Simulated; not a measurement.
Reaction: C3H7Cl (1-chloropropane, SMILES C(CCl)C) → C2H4Cl (SMILES [CH2]CCl, doublet) + CH3 (SMILES [CH3], doublet) (the C-C bond breaks)
Each species at its own B3LYP-D3(BJ)/def2-TZVP minimum, one conformer.

Wanted: bond dissociation energy (0 K, harmonic B3LYP-D3(BJ) zero-point energies), in kJ/mol. UHF or UKS for unpaired electrons; spin-orbit terms are left out. CBS(X,Y): correlation extrapolated as X^-3, Hartree-Fock from the larger set. A bracket is a step between two methods taken in the basis named. Functionals run without relativity, which enters their misses. Double hybrids freeze cores in their MP2 part. '+ core + X2C': CCSD(T) terms for core correlation (cc-pwCVTZ, 1s frozen past Ne) and scalar relativity (cc-pVTZ-DK).

CCSD(T)/CBS(cc-pV(T+d)Z,cc-pV(Q+d)Z) + [CCSDT(Q) - CCSD(T)]/cc-pV(D+d)Z + core + X2C gives 369.2 kJ/mol.

### Question
How far off this value is PBE/def2-TZVPD, in which direction, and which of these levels come nearer: r2SCAN/def2-TZVPD, PBE0/def2-TZVPD, B2PLYP/def2-TZVPD, CCSD(T)/CBS(cc-pV(T+d)Z,cc-pV(Q+d)Z) + core + X2C?

### Answer
PBE gives 351.7 kJ/mol, 17.5 kJ/mol below it. Differences of the others: r2SCAN/def2-TZVPD -42.4; PBE0/def2-TZVPD -17.4; B2PLYP/def2-TZVPD -20.8; CCSD(T)/CBS(cc-pV(T+d)Z,cc-pV(Q+d)Z) + core + X2C 0.7 kJ/mol. Clearly nearer than PBE: only CCSD(T)/CBS(cc-pV(T+d)Z,cc-pV(Q+d)Z) + core + X2C. PBE0/def2-TZVPD ties with PBE, as 0.1 kJ/mol is too little to rank them.
